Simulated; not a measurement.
HN–Ge–Si, triplet: the ladder up to RCCSDT(Q)

Geometry: that of the HN–Ge–Si, singlet, kept fixed.

```xyz
4

N     0.0000    0.3261    1.2666
Ge   -0.0001    0.0615   -0.4144
Si    0.0000    0.1428   -2.6738
H     0.0001   -0.5304    1.8216
```

Basis cc-pVDZ. Correlated methods freeze the noble-gas cores and the filled d shells of p-block atoms, which leaves 14 electrons in 44 orbitals. R marks a restricted (for open shells ROHF) determinant, U an unrestricted one. No spin–orbit coupling is included, and no scalar relativity.

Full CI isn't at hand for all of this; RCCSDT(Q) serves as the reference, and is uncertain by the last step of the cluster series or more. The frozen core follows each run's orbitals, which can shift R against U totals by a few meV for light atoms and by up to 0.1 eV past Ca.

The UHF ⟨S²⟩ is 2.291. The T1 diagnostic (RCCSD) is 0.0381 and the largest doubles amplitude (RCCSD) is 0.065.

| level | E − E(RCCSDT(Q)) (mEh) | share of correlation (%) | wall time |
| --- | --- | --- | --- |
| RHF | 370.09 | 0.00 | – |
| RMP2 | 44.00 | 88.11 | – |
| RCCSD | 22.04 | 94.05 | – |
| RCCSD(T) | 3.40 | 99.08 | 38 s |
| BCCD(T) | 3.45 | 99.07 | 39 s |
| RCCSDT | 1.90 | 99.49 | – |

The correlation energy at RCCSDT(Q), counted from RHF, is -10.071 eV. That run took 4.6 min on 1 thread of Intel Xeon Platinum 8259CL, shared host.

Run but not shown, since their state, orbitals or frozen core can't be matched to the reference's or they repeat it: UHF, UMP2, UCCSD, UCCSD(T), UCCSDT, UCCSDT(Q).

Times hold each run's SCF and search for its determinant on a shared host, so for small cases they say little of a method's own cost; they ran on 1 thread of Intel Xeon Platinum 8259CL.
